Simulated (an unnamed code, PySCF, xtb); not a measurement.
Complex: NH3 (SMILES N) (first 4 atoms) with C2H4 (SMILES C=C); geometry from B3LYP-D3(BJ)/def2-TZVP.
(charge 0, multiplicity 1):
```xyz
10

N      0.12296    -0.08712    -0.16612
H      0.32890     0.70779    -0.76038
H      0.72357    -0.84903    -0.45979
H     -0.83350    -0.36547    -0.35436
C     -0.43537    -0.30963     4.14032
C      0.35884     0.42376     3.37289
H     -1.12624    -1.02896     3.71566
H     -0.43108    -0.22507     5.22087
H      1.04712     1.14089     3.80679
H      0.35194     0.33549     2.29160
```

Counterpoise-corrected where a basis set is named; no monomer relaxation. Rows marked so take none.

Cores are frozen in the correlated methods. CBS(a, b) extrapolates the correlation energy as X⁻³ and adds the Hartree–Fock energy of set b. Rows in 6-31G* carry no dispersion term and start afresh at each structure (6-31G* with six Cartesian d functions). MP2/6-31G* freezes PySCF's default core.

Codes used: unnamed code (Gaussian orbitals); PySCF for 6-31G* rows, the dispersion terms; xtb for the GFN methods. Each number belongs to the level named beside it.

```csv
level,interaction energy (kcal/mol)
GFN-FF,-1.08
HF/aug-cc-pVTZ,-0.13
revPBE/def2-TZVPPD,-0.18
BHLYP-D4/def2-TZVPPD,-1.42
CAM-B3LYP-D3(BJ)/def2-TZVPPD,-1.39
wB97X-V/def2-TZVPPD,-1.25
MP2/6-31G* (no counterpoise),(withheld)
"MP2/CBS(aug-cc-pVDZ, aug-cc-pVTZ)",-1.26
"MP2/CBS(aug-cc-pVDZ, aug-cc-pVTZ) + ΔCCSD(T)/aug-cc-pVDZ",-1.26
```

Q: Complete the blanks.

A: 
- MP2/6-31G* (no counterpoise), interaction energy (kcal/mol): -2.09

The unnamed code is a quantum-chemistry and plane-wave program.
